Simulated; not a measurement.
Born–Oppenheimer molecular dynamics of CH₆BF (9 atoms, charge 0, multiplicity 1). It starts at the highest image of a converged band, a first-order saddle point between two minima.

The calculation used UKS PBE0-D4/def2-SVP.

```
ensemble                      : NVE (velocity Verlet)
time step                     : 0.5 fs
steps asked                   : 200
starting velocities drawn for : 100 K
seed                          : 11989
```

First frame:

```xyz
9
Properties=species:S:1:pos:R:3
B -0.765 0.012 -0.444
C 0.675 -0.325 0.411
H -1.731 -0.262 0.224
H -0.677 -0.342 -1.593
H 0.212 0.970 0.071
F -0.574 1.637 -0.409
H 1.656 -0.161 -0.063
H 0.728 -0.123 1.491
H 0.475 -1.405 0.311
```

Task: What does the run give?

Result: The run went to its last step.

```
steps done                                               : 200
time covered                                             : 100 fs
mean temperature over the second half                    : 344 K
spread of the potential energy over the second half      : 4.4 meV per atom
mean potential energy of the second half above the start : -24.5 meV per atom
```

The conserved energy stayed within 0.027 meV per atom of its start (net change 0.012 meV per atom), so the integration is sound. The kinetic energy rose, since the run started high on the potential surface and went downhill. It ends in pieces (CH5B + FH), so much of that is their flight and rotation, not heat. A run of 0.1 ps of so small a system gives no equilibrium averages. The orbitals stay closed-shell, which can raise the energy where a bond breaks towards radicals; this wasn't checked here.

Task: What happens to the structure?

Result: Between its relaxed ends the band would form B1–F6, C2–H5 and break B1–C2, H5–F6. These pairs go: B1–F6 1.64 → 3.52 Å, C2–H5 1.42 → 4.18 Å, B1–C2 1.71 → 1.53 Å, H5–F6 1.14 → 0.91 Å. In the last frame they stand as before the step (other bonds may differ from the relaxed reactants and products). It ends as CH5B + FH. Pairs count as bonded within 1.25 times the sum of covalent radii (0.12 Å more for H–H). This is one draw of velocities; another would differ in detail.

Task: How do temperature and energy run in time?

Result: 
```tsv
time (fs)	T (K)	potential energy less start (eV)	conserved less start (meV/atom)
0.0	100	0.000	0.00
8.0	144	-0.039	0.03
16.0	470	-0.335	-0.01
24.0	518	-0.378	0.01
32.0	407	-0.278	0.01
40.0	381	-0.254	0.02
48.0	417	-0.286	0.01
56.0	400	-0.271	0.01
64.0	312	-0.191	0.02
72.0	389	-0.262	0.00
80.0	346	-0.222	0.02
88.0	304	-0.184	0.01
96.0	286	-0.168	0.01
```

Run time: 4.2 min on 2 threads of Arm Neoverse V2, with other jobs on the host, peak memory 0.15 GiB.
